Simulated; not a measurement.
# C₃H₆OS, SMILES C=C(S)CO: a single point in a Gaussian basis

Program: the program's Python interface.

Input file `c3h6os.xyz`:
```text
11

C    -1.61130   -0.27970    0.22500
C    -0.34030   -0.42260    0.09100
S     0.22260   -1.96310   -0.47290
C     0.74130    0.66960    0.41150
O     1.49080    0.92010   -0.73430
H    -2.37360   -1.00430   -0.02200
H    -2.04410    0.71210    0.55850
H     1.59190   -1.61790   -0.58060
H     0.18320    1.61250    0.74700
H     1.31540    0.35070    1.26680
H     0.88960    0.96560   -1.46930
```

Typed at the interpreter:
```pycon
>>> from pathlib import Path
>>> import warnings
>>> import dft as az
>>> warnings.simplefilter("ignore", az.DeckWarning)
>>> molecule = az.Crystal.molecule_from_extxyz("c3h6os.xyz")
>>> job = (
...     molecule.calculation()
...     .basis(gaussian="STO-3G")
...     .functional("r2SCAN")
...     .orbitals()
... )
>>> out = job.run(threads=1, pin="off", runs_dir="c3h6os_runs")
>>> rep = out.report
>>> rep["published_state_doubts"]
[]
>>> print("reference energy %16.6f eV" % rep["reference_energy_ev"])
reference energy    -15899.233407 eV
>>> print("total energy     %16.6f eV" % rep["free_energy_ev"])
total energy        -15899.233407 eV
>>> print("occupied orbitals outside the frozen core (up, down):", rep["n_occupied"], " frozen:", rep["n_frozen"], " virtual:", rep["n_virtual"])
occupied orbitals outside the frozen core (up, down): [24, 24]  frozen: 0  virtual: [11, 11]
>>> lines = Path(rep["orbitals_path"]).read_text().splitlines()
>>> field_of = lambda key: [line.split("=")[1].strip() for line in lines if line.startswith(key)]
>>> orbitals = [(27.211386 * float(e), s, float(n)) for e, s, n in zip(field_of("Ene="), field_of("Spin="), field_of("Occup="))]
>>> homo = max(e for e, _, n in orbitals if n > 0.5)
>>> lumo = min(e for e, _, n in orbitals if n < 0.5)
>>> for e, spin, n in sorted(orbitals):
...     if homo - 6 < e < lumo + 5:
...         print(f"{spin:6s} {e:10.3f} eV  occupation {n:.0f}")
...
Alpha      -7.606 eV  occupation 2
Alpha      -6.162 eV  occupation 2
Alpha      -6.022 eV  occupation 2
Alpha      -5.024 eV  occupation 2
Alpha      -3.096 eV  occupation 2
Alpha      -2.507 eV  occupation 2
Alpha       3.155 eV  occupation 0
Alpha       5.141 eV  occupation 0
Alpha       6.643 eV  occupation 0
Alpha       8.050 eV  occupation 0
```

The settings weren't tested for convergence. The geometry is a force-field or estimated start, not a minimum of this method, and the basis set is short of its limit. Alpha marks a spatial orbital of a restricted run, filled by both spins. Levels such as HOMO and LUMO are orbital energies: with these approximate functionals they aren't the ionisation energy and electron affinity, and their gap isn't the fundamental gap. Run time: 2.3 s on 1 thread of Arm Neoverse V2, with other jobs on the host, peak memory 0.17 GiB.
